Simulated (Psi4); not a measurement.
**A workflow on C2H3F2 (SMILES [CH2]C(F)F)**

We compute a series of 8 runs (UM06-2X/def2-SVP) of C2H3F2. 

Program for the calculation: Psi4 1.11.

## (1) The system as given

The species is C2H3F2 (7 atoms), meant as a doublet with charge 0. As SMILES, `[CH2]C(F)F`. Geometry: relaxed at PBE0-D4/def2-TZVP. This is one conformer, not always the lowest.

Bond lengths: C1–C2 1.473 Å, C2–F3 1.362 Å, C2–F4 1.361 Å, C1–H5 1.081 Å, C1–H6 1.081 Å, C2–H7 1.100 Å. Angles: C1–C2–F3 110.7°, C1–C2–F4 110.7°, F3–C2–F4 107.7°, C1–C2–H7 113.7°, F3–C2–H7 106.8°, F4–C2–H7 106.9°, C2–C1–H5 119.5°, C2–C1–H6 119.4°, H5–C1–H6 120.7°.

## (2) The energy at UM06-2X/def2-SVP (density fitting) (run 1)

Input file run.py:

```python
import psi4

psi4.set_memory(1600000000)
psi4.set_num_threads(1)
psi4.set_output_file('psi4.out', False)

molecule = psi4.geometry("""
0 2
C     -0.88439183     1.40425548    -0.04743213
C      0.65913647    -0.91292669    -0.01795240
F      0.94467409    -1.78465735     2.38634615
F     -0.46449468    -2.77109439    -1.39631863
H     -1.99819640     1.84815215    -1.70018659
H     -0.71053702     2.74331542     1.48419090
H      2.56946061    -0.65554599    -0.79538573
units au
symmetry c1
""")

options = {'basis': 'def2-SVP', 'reference': 'uks'}
psi4.set_options(options)

energy_value = psi4.energy('m06-2x', molecule=molecule)
print(f'total energy {energy_value:.8f} hartree = {energy_value * 27.211386:.5f} eV')
```

The run is started by

```console
$ python run.py
```

psi4.out:

```text
[...]
  Running in c1 symmetry.
[...]
  Nuclear repulsion =  124.039882199504106
[...]
  Multiplicity = 2
[...]
  Nalpha       = 17
  Nbeta        = 16
[...]
    Number of basis functions: 71
[...]
   @DF-UKS iter   1:  -277.22957404420686   -4.18679e-01   5.70812e-03 ADIIS/DIIS
[...]
   @DF-UKS iter   9:  -277.30942081667024   -2.18727e-08   4.33610e-07 DIIS
[...]
   @S^2 Observed:                7.548318938E-01
[...]
    Orbital Energies [Eh]
    ---------------------
    Alpha Occupied:
       1A    -25.247503     2A    -25.247155     3A    -10.715206
       4A    -10.585388     5A     -1.369366     6A     -1.306374
       7A     -0.868348     8A     -0.732183     9A     -0.641236
      10A     -0.633510    11A     -0.597884    12A     -0.532337
      13A     -0.502824    14A     -0.495821    15A     -0.481897
      16A     -0.426996    17A     -0.308057
    Alpha Virtual:
      18A      0.124181    19A      0.135784    20A      0.142807
      21A      0.203376    22A      0.251580    23A      0.295155
      24A      0.465740    25A      0.498267    26A      0.524594
[...]
  @DF-UKS Final Energy:  -277.30942081667024
   => Energetics <=
    Nuclear Repulsion Energy =            124.0398821995041061
    One-Electron Energy =                -628.7520267449672247
    Two-Electron Energy =                 243.1402959626829556
    DFT Exchange-Correlation Energy =     -15.7375722338901127
    Empirical Dispersion Energy =           0.0000000000000000
    VV10 Nonlocal Energy =                  0.0000000000000000
    Total Energy =                       -277.3094208166702401
[...]
 Multipole Moments:
 ------------------------------------------------------------------------------------
     Multipole            Electronic (a.u.)      Nuclear  (a.u.)        Total (a.u.)
 ------------------------------------------------------------------------------------
 L = 1.  Multiply by 2.5417464519 to convert [e a0] to [Debye]
 Dipole X            :          0.5209660           -0.3561051            0.1648609
 Dipole Y            :         -3.9723387            4.8045733            0.8322346
 Dipole Z            :          0.8427860           -1.1240720           -0.2812859
 Magnitude           :                                                    0.8938206
[...]
```

Standard output:

```text
total energy -277.30942082 hartree = -7545.97369 eV
```

Wall time 14 s (1 thread of AMD EPYC 7R43 (Zen 3), shared host); peak memory 0.9 GiB.

## (3) The distorted shape: the energy at UM06-2X/def2-SVP (density fitting) (run 2)

Input file input.dat:

```
memory 1600 MB

molecule geom {
  0 2
  C     -0.454198     0.849408     0.096496
  C      0.362602    -0.376792     0.112096
  F      0.513702    -0.838092     1.384396
  F     -0.231998    -1.360092    -0.617304
  H     -1.043598     1.084308    -0.778104
  H     -0.376000     1.451700     0.785400
  H      1.373502    -0.240592    -0.299304
  symmetry c1
}

set {
  basis def2-SVP
  reference uks
}

set reference uhf
set stability_analysis follow
set max_attempts 5
energy('scf')
set reference uks
set stability_analysis none
set guess read
set guess_mix false

e_tot = energy('m06-2x')
```

The run is started by

```console
$ psi4 -n 1 input.dat output.dat
```

output.dat:

```text
[...]
  Running in c1 symmetry.
[...]
  Nuclear repulsion =  124.795563958939823
[...]
  Multiplicity = 2
[...]
  Nalpha       = 17
  Nbeta        = 16
[...]
    Number of basis functions: 71
[...]
   @DF-UHF iter   1:  -275.97219031604499   -6.09051e-01   5.79177e-03 ADIIS/DIIS
[...]
   @DF-UKS iter   7:  -277.28217566261748   -2.20241e-08   5.42413e-07 DIIS
[...]
   @S^2 Observed:                7.541969724E-01
[...]
    Orbital Energies [Eh]
    ---------------------
    Alpha Occupied:
       1A    -25.247715     2A    -25.246740     3A    -10.714729
       4A    -10.572365     5A     -1.369336     6A     -1.306352
       7A     -0.877764     8A     -0.742584     9A     -0.641557
      10A     -0.635862    11A     -0.607550    12A     -0.542644
      13A     -0.507795    14A     -0.496450    15A     -0.485132
      16A     -0.427431    17A     -0.309408
    Alpha Virtual:
      18A      0.127734    19A      0.136765    20A      0.165529
      21A      0.200196    22A      0.251636    23A      0.296287
      24A      0.469522    25A      0.499377    26A      0.526723
[...]
  @DF-UKS Final Energy:  -277.28217566261748
   => Energetics <=
    Nuclear Repulsion Energy =            124.7955639589398231
    One-Electron Energy =                -630.1057474635817925
    Two-Electron Energy =                 243.7957932752230477
    DFT Exchange-Correlation Energy =     -15.7677854331985579
    Empirical Dispersion Energy =           0.0000000000000000
    VV10 Nonlocal Energy =                  0.0000000000000000
    Total Energy =                       -277.2821756626174761
[...]
 Multipole Moments:
 ------------------------------------------------------------------------------------
     Multipole            Electronic (a.u.)      Nuclear  (a.u.)        Total (a.u.)
 ------------------------------------------------------------------------------------
 L = 1.  Multiply by 2.5417464519 to convert [e a0] to [Debye]
 Dipole X            :          0.5321626           -0.3688460            0.1633166
 Dipole Y            :         -3.8820650            4.7064381            0.8243731
 Dipole Z            :          0.9448390           -1.2363198           -0.2914808
 Magnitude           :                                                    0.8895079
[...]
```

Wall time 13 s (1 thread of AMD EPYC 7R43 (Zen 3), shared host); peak memory 0.91 GiB.

## (4) The distorted shape: a single-point energy at UM06-2X/def2-SVP (density fitting) (run 3)

Input file calc.inp:

```
memory 1600 MB

molecule {
  0 2
  C     -0.91047383     1.20337004    -0.27720581
  C      0.63305447    -1.11381214    -0.24772609
  F      0.91859209    -1.98554280     2.15657246
  F     -0.49057668    -2.97197984    -1.62609232
  H     -2.02427840     1.64726670    -1.92996028
  H     -0.71053702     2.74331542     1.48419090
  H      2.54337861    -0.85643144    -1.02515942
  units au
  symmetry c1
}

set {
  basis def2-SVP
  reference uks
}

set reference uhf
set stability_analysis follow
set max_attempts 5
energy('scf')
set reference uks
set stability_analysis none
set guess read
set guess_mix false

result, w = energy('m06-2x', return_wfn=True)
```

The run is started by

```console
$ psi4 -n 1 calc.inp calc.out
```

calc.out:

```text
[...]
  Running in c1 symmetry.
[...]
  Nuclear repulsion =  123.432550978199544
[...]
  Multiplicity = 2
[...]
  Nalpha       = 17
  Nbeta        = 16
[...]
    Number of basis functions: 71
[...]
   @DF-UHF iter   1:  -275.99315635493980   -7.57555e-01   5.48023e-03 DIIS/ADIIS
[...]
   @DF-UKS iter   7:  -277.29740737240604   -2.81257e-08   5.55839e-07 DIIS
[...]
   @S^2 Observed:                7.561534529E-01
[...]
    Orbital Energies [Eh]
    ---------------------
    Alpha Occupied:
       1A    -25.248648     2A    -25.246623     3A    -10.716249
       4A    -10.597787     5A     -1.369675     6A     -1.306619
       7A     -0.863966     8A     -0.726244     9A     -0.641434
      10A     -0.632642    11A     -0.591952    12A     -0.525396
      13A     -0.499349    14A     -0.493295    15A     -0.472413
      16A     -0.426503    17A     -0.308006
    Alpha Virtual:
      18A      0.096479    19A      0.131909    20A      0.137610
      21A      0.205434    22A      0.251423    23A      0.294854
      24A      0.461390    25A      0.495915    26A      0.518873
[...]
  @DF-UKS Final Energy:  -277.29740737240604
   => Energetics <=
    Nuclear Repulsion Energy =            123.4325509781995436
    One-Electron Energy =                -627.5845445060124348
    Two-Electron Energy =                 242.5689047665712792
    DFT Exchange-Correlation Energy =     -15.7143186111644084
    Empirical Dispersion Energy =           0.0000000000000000
    VV10 Nonlocal Energy =                  0.0000000000000000
    Total Energy =                       -277.2974073724060418
[...]
 Multipole Moments:
 ------------------------------------------------------------------------------------
     Multipole            Electronic (a.u.)      Nuclear  (a.u.)        Total (a.u.)
 ------------------------------------------------------------------------------------
 L = 1.  Multiply by 2.5417464519 to convert [e a0] to [Debye]
 Dipole X            :          0.5093025           -0.3433642            0.1659383
 Dipole Y            :         -4.0719537            4.9027047            0.8307510
 Dipole Z            :          0.7316087           -1.0118288           -0.2802201
 Magnitude           :                                                    0.8923038
[...]
```

Wall time 14 s (1 thread of AMD EPYC 7R43 (Zen 3), shared host); peak memory 0.9 GiB.

Runs 4 to 7 aren't shown in full; the table further down has their settings and results.

## (5) The distorted shape: the energy at UM06-2X/def2-SVP (density fitting) (run 8)

Input file job.inp:

```
memory 1.6 GB

molecule {
  0 2
  C
  C 1 r2
  F 2 r3 1 a3
  F 2 r4 3 a4 1 d4
  H 1 r5 2 a5 4 d5
  H 1 r6 5 a6 2 d6
  H 2 r7 4 a7 3 d7

  r2 = 1.473422
  r3 = 1.361755
  a3 = 110.69043
  r4 = 1.361048
  a4 = 107.7248
  d4 = -121.1503
  r5 = 1.080507
  a5 = 119.46447
  d5 = -32.2473
  r6 = 3.2415
  a6 = 120.73329
  d6 = 172.51248
  r7 = 1.099872
  a7 = 106.89025
  d7 = 114.49463
  units angstrom
  symmetry c1
}

set globals {
  reference uks
}

set reference uhf
set stability_analysis follow
set max_attempts 5
energy("scf/def2-SVP")
set reference uks
set stability_analysis none
set guess read
set guess_mix false

energy("m06-2x/def2-SVP")
```

The run is started by

```console
$ psi4 job.inp job.out -n 1
```

job.out:

```text
[...]
  Running in c1 symmetry.
[...]
  Nuclear repulsion =  119.975184891799572
[...]
  Multiplicity = 2
[...]
  Nalpha       = 17
  Nbeta        = 16
[...]
    Number of basis functions: 71
[...]
   @DF-UHF iter   1:  -275.52562148051163   -6.02437e-01   6.45313e-03 ADIIS/DIIS
[...]
   @DF-UKS iter  11:  -277.12797405306071   -6.10379e-09   5.49292e-07 DIIS
[...]
   @S^2 Observed:                1.739362943E+00
[...]
    Orbital Energies [Eh]
    ---------------------
    Alpha Occupied:
       1A    -25.258750     2A    -25.250768     3A    -10.725232
       4A    -10.615221     5A     -1.377346     6A     -1.313709
       7A     -0.873521     8A     -0.729744     9A     -0.648664
      10A     -0.640232    11A     -0.597308    12A     -0.527340
      13A     -0.508025    14A     -0.495080    15A     -0.443998
      16A     -0.384665    17A     -0.325903
    Alpha Virtual:
      18A     -0.114648    19A      0.127061    20A      0.131951
      21A      0.193831    22A      0.235605    23A      0.246397
      24A      0.296946    25A      0.457366    26A      0.487250
[...]
  @DF-UKS Final Energy:  -277.12797405306071
   => Energetics <=
    Nuclear Repulsion Energy =            119.9751848917995716
    One-Electron Energy =                -620.3458269011921402
    Two-Electron Energy =                 238.9192927667461390
    DFT Exchange-Correlation Energy =     -15.6766248104143173
    Empirical Dispersion Energy =           0.0000000000000000
    VV10 Nonlocal Energy =                  0.0000000000000000
    Total Energy =                       -277.1279740530607114
[...]
 Multipole Moments:
 ------------------------------------------------------------------------------------
     Multipole            Electronic (a.u.)      Nuclear  (a.u.)        Total (a.u.)
 ------------------------------------------------------------------------------------
 L = 1.  Multiply by 2.5417464519 to convert [e a0] to [Debye]
 Dipole X            :          2.8281309           -3.2605684           -0.4324376
 Dipole Y            :          0.6064513           -0.0950407            0.5114106
 Dipole Z            :          4.7360447           -5.1864681           -0.4504234
 Magnitude           :                                                    0.8071086
[...]
```

Run time: 18 s. Hardware: 1 thread of AMD EPYC 7R43 (Zen 3), shared host; peak memory 0.85 GiB.

## (6) Overview of the runs

```tsv
run	start	partner	energy (Eh)	dipole moment (D)	HOMO energy (eV)	LUMO energy (eV)	wall time
1	–	base	-277.309421	2.27	-8.38	-1.13	14 s
2	stable UHF solution	C1–H6 0.92 Å	-277.282176	2.26	-8.42	-1.20	13 s
3	stable UHF solution	C1–H6 1.24 Å	-277.297407	2.27	-8.38	-1.08	14 s
4	stable UHF solution	C1–H6 1.40 Å	-277.270298	2.25	-8.41	-1.04	14 s
5	stable UHF solution	C1–H6 1.62 Å	-277.228253	2.21	-8.47	-1.01	15 s
6	stable UHF solution	C1–H6 1.94 Å	-277.172800	2.12	-8.71	-1.41	16 s
7	stable UHF solution	C1–H6 2.38 Å	-277.139282	2.06	-8.89	-2.37	15 s
8	stable UHF solution	C1–H6 3.24 Å	-277.127974	2.05	-8.87	-3.12	18 s
```

## (7) Results

```
                                                         quantity          value
                             distorted shape, run 8: total energy  -277.12797 Eh
                            distorted shape, run 8: dipole moment         2.05 D
       distorted shape, run 8: HOMO energy (highest over α and β)       -8.87 eV
        distorted shape, run 8: LUMO energy (lowest over α and β)       -3.12 eV
                                     distorted shape, run 8: ⟨S²⟩          1.739
energy change with the C1–H6 bond stretched from 1.081 to 1.621 Å       2.209 eV
energy change with the C1–H6 bond shortened from 1.081 to 0.918 Å       0.741 eV
energy change with the C1–H6 bond stretched from 1.081 to 2.377 Å       4.630 eV
energy change with the C1–H6 bond stretched from 1.081 to 1.945 Å       3.718 eV
energy change with the C1–H6 bond stretched from 1.081 to 3.242 Å       4.937 eV
energy change with the C1–H6 bond stretched from 1.081 to 1.405 Å       1.065 eV
energy change with the C1–H6 bond stretched from 1.081 to 1.243 Å       0.327 eV
```

With the C1–H6 bond stretched from 1.081 to 1.621 Å the energy rises by 2.21 eV (51 kcal/mol). The first shape isn't relaxed at this level, so the change isn't measured from a minimum. With the C1–H6 bond shortened from 1.081 to 0.918 Å the energy rises by 0.74 eV (71.5 kJ/mol). With the C1–H6 bond stretched from 1.081 to 2.377 Å the energy rises by 4.63 eV (107 kcal/mol). With the C1–H6 bond stretched from 1.081 to 1.945 Å the energy rises by 3.72 eV (86 kcal/mol). With the C1–H6 bond stretched from 1.081 to 3.242 Å the energy rises by 4.94 eV (114 kcal/mol). With the C1–H6 bond stretched from 1.081 to 1.405 Å the energy rises by 1.06 eV (103 kJ/mol). The lowest energy is that of run 1; the highest lies 4.937 eV above it. Spin contamination of the reference: run 8 ⟨S²⟩ = 1.74, run 7 ⟨S²⟩ = 1.53, run 6 ⟨S²⟩ = 0.98. Where it is this large, the reference is a mixture of spin states, and values that rest on it are in doubt. All runs together took 2 min, the longest 18 s.
